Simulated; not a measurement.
The same path of CH$_{4}$BCl (7 atoms, charge 0, multiplicity 1) was run twice with different band settings. Lost on the way: B1–H2, B1–C3. Made: H2–C3.

Computed with an electronic-structure code, RKS PBE-D4/def2-SVP.

Relaxed end points:

```xyz
7
Properties=species:S:1:pos:R:3
B 0.244 -0.048 0.368
H -0.063 -0.332 1.510
C 1.726 0.026 -0.107
H 2.208 -0.962 0.072
H 1.872 0.314 -1.165
H 2.286 0.731 0.548
Cl -1.102 0.270 -0.726
```

```xyz
7
Properties=species:S:1:pos:R:3
B -1.549 0.022 0.502
H 1.284 0.223 1.034
C 2.036 0.060 0.238
H 1.956 -0.978 -0.135
H 1.853 0.766 -0.593
H 3.049 0.227 0.649
Cl -1.457 -0.320 -1.196
```

Common settings: movable images 9; climbing image yes; spring 5.0 eV/Å²; optimiser quadratic models (default); start path through a guess of the saddle point; iteration limit 60; end points relaxed.

| run | force threshold |
| --- | --- |
| 1 | 0.05 eV/Å |
| 2 | 0.2 eV/Å |

Problem. What does each run give, and how far can it be trusted?

Solution. Run 1: converged after 16 iterations, highest image 4.166 eV above the first end. Neighbouring images differ by up to 2.1 eV, so the band resolves the path poorly. A vibrational analysis at the climbing image gives one clearly imaginary mode, 1201i cm⁻¹: a first-order saddle point.
Run 2: converged after 14 iterations, highest image 4.168 eV above the first end. The threshold of 0.2 eV/Å is loose, so the images may lie well off the minimum-energy path. Neighbouring images differ by up to 2.1 eV, so the band resolves the path poorly. Another band between the same ends (9 images) ends at a top of the same energy, where a vibrational analysis finds 1 clearly imaginary mode.
The orbitals stay closed-shell, which can raise the energy where a bond breaks towards radicals; this wasn't checked here.

Wall-clock times: PBE-D4/def2-SVP relaxation (2 runs, 7 atoms), 3.1 to 7 s each; PBE-D4/def2-SVP vibrational analysis, 13 s; PBE-D4/def2-SVP path search (2 runs, 7 atoms), 63 to 72 s each. They ran on one thread of AMD EPYC 9R45 (Zen 5). Launch command: `dft run input.yaml --threads 1 --pin off --max-ram 2048MiB --backend cpu --events-out ev --progress --plain --runs-dir out`. This isn't a like-for-like benchmark. The hosts were shared with other jobs. The program was a development build.
